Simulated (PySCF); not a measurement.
Donors bound to In(CH3)3. Isolated molecules, 0 K electronic values unless said otherwise. One relaxed conformer stands for each flexible species; it need not be the lowest. Strings in code marks are SMILES.

The HOMO–LUMO gap from two functionals at the same geometries (B3LYP-D3(BJ)/def2-SVP), both in PySCF: PBE-D3(BJ)/def2-TZVP and ωB97X-D3(BJ)/def2-TZVP. 

```json
[
 {"species": "adduct with H2O ([In(CH3)3(H2O)])", "ωB97X-D3(BJ)/def2-TZVP (eV)": "10.34"},
 {"species": "adduct with O(CH3)2 ([In(CH3)3(O(CH3)2)])", "ωB97X-D3(BJ)/def2-TZVP (eV)": "10.73"},
 {"species": "free base pyridine", "ωB97X-D3(BJ)/def2-TZVP (eV)": "11.07"},
 {"species": "free base CH3CN (`CC#N`)", "ωB97X-D3(BJ)/def2-TZVP (eV)": "14.59"},
 {"species": "free base H2S (`S`)", "ωB97X-D3(BJ)/def2-TZVP (eV)": "12.69"},
 {"species": "adduct with CH3OH", "ωB97X-D3(BJ)/def2-TZVP (eV)": "10.61"}
]
```

Question: What does PBE-D3(BJ)/def2-TZVP give for each?

Answer: 
- adduct with H2O ([In(CH3)3(H2O)]): 4.27
- adduct with O(CH3)2 ([In(CH3)3(O(CH3)2)]): 4.96
- free base pyridine: 4.04
- free base CH3CN (`CC#N`): 7.79
- free base H2S (`S`): 5.69
- adduct with CH3OH: 4.52
Over these rows, drawn at random from the members with no instability flagged (it was tested for open shells, ions and some series alone), PBE minus ωB97X-D3(BJ): mean -6.46 eV, from -7.03 eV to -5.77 eV.
